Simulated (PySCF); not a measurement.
All of these have the formula C5H6O. Computed with PySCF, TDDFT wB97X-D/def2-SVPD, vertical, gas phase, core orbitals frozen in the response. Geometries: PBE0-D3(BJ)/def2-SVP; one conformer of each isolated species. Triplets are in the Tamm–Dancoff approximation. 'Strongest' means the level of largest summed f among the lowest 10 singlets; it needn't be the same kind of state in each.

Question: Rank by computed energy of the strongest computed level, lowest first.
A. `C=CC(=C)C=O`
B. `C1=COC=CC1`
C. `C#C/C=C/OC`
D. `Cc1ccoc1`

Answer: C (5.56 eV), A (6.21 eV), B (7.95 eV), D (8.10 eV).

```csv
SMILES,strongest (eV),first f ≥ 0.01 (nm),gap (eV),T1 (eV),f (S1),S1 (eV),S1 mainly
C#C/C=C/OC,5.56,223,9.53,3.55,0.360,5.56,H→L (87%)
C=CC(=C)C=O,6.21,252,8.72,2.91,0.000,3.69,H-1→L (86%)
C1=COC=CC1,7.95,242,9.78,3.81,0.016,5.12,H→L (99%)
Cc1ccoc1,8.10,198,10.45,4.16,0.150,6.26,H→L (96%)
```

H and L stand for HOMO and LUMO.

Time and hardware: 4 timed runs behind this (TDDFT wB97X-D/def2-SVPD; inputs of 12 atoms) took 36 to 96 s of wall time each, on one thread (processor not recorded).
